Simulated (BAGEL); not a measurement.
# SiH2SF (SMILES F[SiH]S) at CASCI(8 orbitals)/6-31G(d) (density fitting with svp-jkfit, spherical functions, 5 roots)

Aim: the energy difference between two shapes of SiH2SF at CASCI(8 orbitals)/6-31G* (density fitting with svp-jkfit, spherical functions, 5 roots), from 2 runs. 

The results are computed with BAGEL 1.2.2.

3 further runs of the same task are left out: 3 set aside as unsound or not needed.

### 1 The structure to begin with

SiH2SF: 5 atoms, total charge 0, spin state doublet. As SMILES, `F[SiH]S`. The shape is that of a PBE0-D4/def2-TZVP optimisation. This is one conformer, not always the lowest.

Bond lengths: F1–Si2 1.603 Å, Si2–S3 2.122 Å, Si2–H4 1.489 Å, S3–H5 1.344 Å. Angles: F1–Si2–S3 112.5°, F1–Si2–H4 107.6°, S3–Si2–H4 105.3°, Si2–S3–H5 95.0°.

### 2 A single-point energy at CASCI(8 orbitals)/6-31G(d) (density fitting with svp-jkfit, spherical functions, 5 roots)

File input.json:

```json
{ "bagel" : [

{
  "title" : "molecule",
  "basis" : "6-31gs.json",
  "df_basis" : "svp-jkfit",
  "angstrom" : "true",
  "geometry" : [
    { "atom" : "F", "xyz" : [   -1.242300,   -0.527200,    1.134200 ] },
    { "atom" : "Si", "xyz" : [   -0.629400,   -0.168000,   -0.303300 ] },
    { "atom" : "S", "xyz" : [    1.400700,    0.438500,   -0.191800 ] },
    { "atom" : "H", "xyz" : [   -0.621800,   -1.416500,   -1.115500 ] },
    { "atom" : "H", "xyz" : [    1.142700,    1.599500,    0.435000 ] }
  ]
},
{ "title" : "hf", "charge" : 1 },
{ "title" : "fci", "nstate" : 5, "ncore" : 16, "nspin" : 1, "norb" : 8, "dipoles" : "true" }

]}
```

The basis set 6-31G* is read from a file made from the Basis Set Exchange's data (not shown).

On the command line:

```sh
$ BAGEL_NUM_THREADS=1 BAGEL input.json > input.out
```

Output:

```text
* using 1 threads per process

  ===============================================================
  ===============================================================

  *** Geometry ***

  { "atom" : "F", "xyz" : [     -2.347607,     -0.996264,      2.143327 ] },
  { "atom" : "Si", "xyz" : [     -1.189394,     -0.317474,     -0.573154 ] },
  { "atom" : "S", "xyz" : [      2.646939,      0.828645,     -0.362449 ] },
  { "atom" : "H", "xyz" : [     -1.175032,     -2.676797,     -2.107989 ] },
  { "atom" : "H", "xyz" : [      2.159390,      3.022617,      0.822031 ] },

  Number of auxiliary basis functions:      369

  Since a DF basis is specified, we compute 2- and 3-index integrals:
    o Being stored without compression. Storage requirement is 0.009 GB

  Number of basis functions:       54
  Number of electrons      :       41

    * METHOD: MOLECULE                             0.12

  *** RHF ***

  === Nuclear Repulsion ===
   142.4844046987

      * DIIS with orbital gradients will be used.

  === RHF iteration (6-31gs.json) ===
      0       -786.57419943          0.02529037           0.02
      1       -786.68317990          0.01751541           0.02
      2       -786.74689401          0.00181494           0.02
      3       -786.74838893          0.00058932           0.02
      4       -786.74860610          0.00020778           0.02
      5       -786.74864982          0.00007486           0.02
      6       -786.74865745          0.00003599           0.02
      7       -786.74865945          0.00001302           0.02
      8       -786.74865977          0.00000593           0.02
      9       -786.74865984          0.00000257           0.02
     10       -786.74865985          0.00000122           0.02
     11       -786.74865985          0.00000049           0.02
     12       -786.74865985          0.00000019           0.02
     13       -786.74865985          0.00000009           0.02
     14       -786.74865985          0.00000004           0.02
     15       -786.74865985          0.00000002           0.02
     16       -786.74865985          0.00000001           0.02
     17       -786.74865985          0.00000001           0.02
    * SCF iteration converged.

    * Permanent dipole moment:
           (    0.787933,    -0.692036,     1.055974) a.u.

    * METHOD: HF                                   0.51

  ---------------------------
        FCI calculation
  ---------------------------

  Performs exactly the same way as Knowles & Handy 1984 CPL

  o alpha-beta strings
      length:           126
  o size of the space
      determinant space:  3920
      spin-adapted space: 2352

  o single displacement lists (alpha)
      length:          1120
  o single displacement lists (beta)
      length:          1400
 Constructing space of all determinants that can formed by removing 1 electron from 5 alpha and 4 beta electrons.

 Space is made up of 4 determinants.
  o forming links

     guess   0:   closed 1111....             open ....1...
     guess   1:   closed 1111....             open .....1..
     guess   2:   closed 1111....             open ......1.
     guess   3:   closed 111.1...             open ...1....
     guess   4:   closed 1111....             open .......1

  === FCI iteration ===

      0  0      -787.03882935     2.15e-03      0.02
      0  1      -786.82961016     2.29e-03      0.00
      0  2      -786.82253156     2.38e-03      0.00
      0  3      -786.80788593     2.93e-03      0.00
      0  4      -786.78606230     2.38e-03      0.00

      1  0      -787.06041973     6.99e-04      0.02
      1  1      -786.86640010     1.40e-03      0.00
      1  2      -786.85274130     9.18e-04      0.00
      1  3      -786.84156981     8.44e-04      0.00
      1  4      -786.82563218     1.02e-03      0.00

      2  0      -787.06200974     2.26e-04      0.02
      2  1      -786.87553456     5.52e-04      0.00
      2  2      -786.85625382     3.32e-04      0.00
      2  3      -786.84615189     4.16e-04      0.00
      2  4      -786.83190725     4.62e-04      0.00

      3  0      -787.06215576     7.32e-05      0.02
      3  1      -786.87667400     2.07e-04      0.00
      3  2      -786.85672968     1.48e-04      0.00
      3  3      -786.84728044     2.33e-04      0.00
      3  4      -786.83350409     2.97e-04      0.00

      4  0      -787.06217079     2.49e-05      0.02
      4  1      -786.87682367     7.95e-05      0.00
      4  2      -786.85681775     6.54e-05      0.00
      4  3      -786.84760100     1.35e-04      0.00
      4  4      -786.83410142     2.15e-04      0.00

      5  0      -787.06217233     6.71e-06      0.02
      5  1      -786.87684741     3.34e-05      0.00
      5  2      -786.85683646     3.37e-05      0.00
      5  3      -786.84769437     7.39e-05      0.00
      5  4      -786.83449820     2.05e-04      0.00

      6  0      -787.06217243     1.82e-06      0.02
      6  1      -786.87685165     1.36e-05      0.00
      6  2      -786.85684156     1.69e-05      0.00
      6  3      -786.84772216     3.58e-05      0.00
      6  4      -786.83489875     1.88e-04      0.00

      7  0      -787.06217244     4.80e-07      0.02
      7  1      -786.87685226     4.91e-06      0.00
      7  2      -786.85684260     6.80e-06      0.00
      7  3      -786.84772738     1.41e-05      0.00
      7  4      -786.83508954     9.97e-05      0.00

      8  0      -787.06217244     1.27e-07      0.02
      8  1      -786.87685233     1.68e-06      0.00
      8  2      -786.85684275     2.39e-06      0.00
      8  3      -786.84772807     5.10e-06      0.00
      8  4      -786.83512830     3.95e-05      0.00

      9  0      -787.06217244     3.18e-08      0.02
      9  1      -786.87685234     5.10e-07      0.00
      9  2      -786.85684277     8.08e-07      0.00
      9  3      -786.84772817     1.94e-06      0.00
      9  4      -786.83513473     1.51e-05      0.00

     10  0      -787.06217244     7.45e-09      0.02
     10  1      -786.87685234     1.48e-07      0.00
     10  2      -786.85684277     2.53e-07      0.00
     10  3      -786.84772818     6.34e-07      0.00
     10  4      -786.83513554     5.09e-06      0.00

     11  0      -787.06217244     1.83e-09      0.02
     11  1      -786.87685234     4.20e-08      0.00
     11  2      -786.85684277     7.74e-08      0.00
     11  3      -786.84772818     1.92e-07      0.00
     11  4      -786.83513563     1.69e-06      0.00

     12  0      -787.06217244     4.45e-10      0.02
     12  1      -786.87685234     1.17e-08      0.00
     12  2      -786.85684277     2.31e-08      0.00
     12  3      -786.84772818     6.22e-08      0.00
     12  4      -786.83513564     5.35e-07      0.00

     13  0      -787.06217244     1.08e-10      0.02
     13  1      -786.87685234     3.25e-09      0.00
     13  2      -786.85684277     7.43e-09      0.00
     13  3      -786.84772818     1.94e-08      0.00
     13  4      -786.83513564     1.72e-07      0.00

     14  0 *    -787.06217244     2.67e-11      0.02
     14  1      -786.87685234     8.94e-10      0.00
     14  2      -786.85684277     2.36e-09      0.00
     14  3      -786.84772818     5.99e-09      0.00
     14  4      -786.83513564     5.33e-08      0.00

     15  0 *    -787.06217244     2.62e-11      0.02
     15  1      -786.87685234     2.59e-10      0.00
     15  2      -786.85684277     7.67e-10      0.00
     15  3      -786.84772818     1.97e-09      0.00
     15  4      -786.83513564     1.79e-08      0.00

     16  0 *    -787.06217244     2.62e-11      0.02
     16  1 *    -786.87685234     7.63e-11      0.00
     16  2      -786.85684277     2.39e-10      0.00
     16  3      -786.84772818     6.24e-10      0.00
     16  4      -786.83513564     6.04e-09      0.00

     17  0 *    -787.06217244     2.62e-11      0.02
     17  1 *    -786.87685234     6.99e-11      0.00
     17  2 *    -786.85684277     6.99e-11      0.00
     17  3      -786.84772818     1.86e-10      0.00
     17  4      -786.83513564     1.95e-09      0.00

     18  0 *    -787.06217244     2.59e-11      0.01
     18  1 *    -786.87685234     6.95e-11      0.00
     18  2 *    -786.85684277     3.89e-11      0.00
     18  3 *    -786.84772818     5.62e-11      0.00
     18  4      -786.83513564     5.77e-10      0.00

     19  0 *    -787.06217244     2.59e-11      0.01
     19  1 *    -786.87685234     6.94e-11      0.00
     19  2 *    -786.85684277     3.55e-11      0.00
     19  3 *    -786.84772818     4.24e-11      0.00
     19  4      -786.83513564     1.63e-10      0.00

     20  0 *    -787.06217244     2.59e-11      0.01
     20  1 *    -786.87685234     6.95e-11      0.00
     20  2 *    -786.85684277     3.50e-11      0.00
     20  3 *    -786.84772818     4.12e-11      0.00
     20  4 *    -786.83513564     4.67e-11      0.00

     * ci vector, state   0, <S^2> = 0.7500
       2222a...    -0.9773774085
       222a2...    -0.0917757199
       a2222...    -0.0665356750
       22a22...    -0.0588113414
       2a222...    -0.0553635055

     * ci vector, state   1, <S^2> = 0.7500
       222a2...     0.8998629457
       222ab..a    -0.1993624392
       222aa..b    -0.1690451038
       2222...a     0.1581420720
       22aa2.b.     0.1034588277
       22ba2.a.    -0.1031720560
       2222.a..    -0.1004512148
       2222a...    -0.0818901313
       222.2a..     0.0720674752
       2222..a.    -0.0657984033
       222aa.b.     0.0621709220
       22aa2..b    -0.0579028142
       222ab.a.     0.0576683532
       222a.2..    -0.0565111531
       22ba2..a     0.0545644503

     * ci vector, state   2, <S^2> = 0.7500
       2222.a..    -0.9527986261
       2222..a.     0.1340680357
       222a2...    -0.1168174318
       2222...a     0.0884128950
       222ba..a    -0.0586278943

     * ci vector, state   3, <S^2> = 0.7500
       2222..a.     0.8042414290
       2222...a     0.4117145570
       2222.a..     0.1822185447
       222ab..a    -0.1764219144
       22a22...     0.1321339160
       222ba..a    -0.1305084556
       222ab.a.    -0.0850077608
       22a2b..a    -0.0733651189
       222ba.a.    -0.0733467137
       222.2..a    -0.0617036096
       222.2.a.    -0.0569252478
       22.22.a.    -0.0560338376
       222aab..     0.0544410954
       222aba..     0.0508940984

     * ci vector, state   4, <S^2> = 0.7500
       2222...a    -0.6335401988
       2222..a.     0.4998796449
       22a22...    -0.4432008645
       222a2...     0.1591448542
       222ba..a     0.1516821674
       22a2b..a     0.1196257077
       222ab..a     0.1047471176
       222baa..    -0.0811756672
       222ab.a.     0.0700230278
       2a222...     0.0643340708
       22a2a..b     0.0631262205
       222.2..a     0.0631045514
       22ba2..a     0.0566530979
       22b2a..a     0.0564994871

    * Permanent dipole moment: state 0
           (   -0.029185,    -0.166789,     0.256778) a.u.

    * Permanent dipole moment: state 1
           (   -2.164537,    -0.275896,    -0.179956) a.u.

    * Permanent dipole moment: state 2
           (   -0.334333,    -0.623912,     0.139433) a.u.

    * Permanent dipole moment: state 3
           (    0.237708,     0.159149,     0.826371) a.u.

    * Permanent dipole moment: state 4
           (   -0.434310,    -0.155432,     0.244558) a.u.

    * Permanent dipole moment: states 1 0
           (   -0.281362,    -0.010262,    -0.091225) a.u.

    * Permanent dipole moment: states 2 0
           (   -0.366180,    -0.026636,     0.493822) a.u.

    * Permanent dipole moment: states 2 1
           (    0.436566,     0.004560,     0.088081) a.u.

    * Permanent dipole moment: states 3 0
           (   -0.237400,    -0.421288,    -0.331695) a.u.

    * Permanent dipole moment: states 3 1
           (    0.338624,     0.076251,     0.010865) a.u.

    * Permanent dipole moment: states 3 2
           (    0.168429,     0.061306,    -0.238993) a.u.

    * Permanent dipole moment: states 4 0
           (   -0.606410,    -0.216169,    -0.177232) a.u.

    * Permanent dipole moment: states 4 1
           (   -0.509416,    -0.103395,    -0.006491) a.u.

    * Permanent dipole moment: states 4 2
           (   -0.455248,    -0.297835,     0.027860) a.u.

    * Permanent dipole moment: states 4 3
           (   -0.267476,    -0.428944,    -0.028914) a.u.

    * METHOD: FCI                                  0.43

  ===============================================================
```

It took 1.2 s on 1 thread of Arm Neoverse V1, shared host; peak memory 0.14 GiB.

The roots found:

| excited state | energy (eV) |
| --- | --- |
| 1 | 5.043 |
| 2 | 5.587 |
| 3 | 5.835 |
| 4 | 6.178 |

(Continued in part 2 of 2.)
